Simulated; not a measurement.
Scan of H4FGe (anion, charge -1), singlet: backside substitution at Ge, threefold axis kept. Scanned: Ge-F distance and Ge-H distance. Other coordinates (H-Ge-H angle, Ge-H length) were minimised at B3LYP/def2-SVPD.

Cartesian coordinates as functions of the variables (Å; names that start with a are angles):
```
Ge  0  0  0
F  0  0  -r1
H  0  0  r2
H  r*sin(a)*cos(0*2*pi/3+0)  r*sin(a)*sin(0*2*pi/3+0)  0+r*cos(a)
H  r*sin(a)*cos(1*2*pi/3+0)  r*sin(a)*sin(1*2*pi/3+0)  0+r*cos(a)
H  r*sin(a)*cos(2*2*pi/3+0)  r*sin(a)*sin(2*2*pi/3+0)  0+r*cos(a)
```

Computed with restricted PBE/aug-cc-pVDZ run with an electronic-structure code.

Energy in kJ/mol above the lowest grid point; x is the Ge-F distance (Å), y the Ge-H distance (Å).

```csv
y \ x,1.64,1.74,1.84,1.97,2.11,2.26,2.45,2.68,2.96,3.31,3.83
3.37,189.1,147.8,134.9,141.9,164.0,193.8,231.8,272.2,310.8,344.5,374.4
2.91,173.3,128.5,112.2,115.0,133.0,158.9,192.5,228.6,263.1,293.9,322.2
2.60,158.7,110.7,91.1,89.8,103.8,125.9,155.4,187.3,218.2,246.2,272.6
2.36,143.9,92.9,70.4,65.4,75.8,94.3,119.9,148.1,175.6,200.9,225.2
2.16,129.2,75.7,50.6,42.3,49.4,64.6,86.7,111.4,135.9,158.5,180.6
1.99,116.2,60.6,33.4,22.4,26.5,38.9,57.9,79.5,101.0,121.2,141.0
1.85,107.2,50.3,21.4,8.2,10.0,20.1,36.4,55.3,74.4,92.4,110.2
1.73,103.6,45.7,15.8,0.8,0.7,8.8,22.9,39.5,56.5,72.6,88.6
1.62,107.4,48.9,18.1,1.7,0.0,6.4,18.4,33.0,48.0,62.4,76.9
1.53,119.1,60.3,29.0,11.7,8.8,13.8,24.3,37.2,50.6,63.6,76.8
1.44,143.1,84.3,52.6,34.6,30.6,34.4,43.3,54.7,66.6,78.2,90.2
```

Points that lie below all their neighbours on the grid: x = 2.11, y = 1.62 (0.0 kJ/mol).
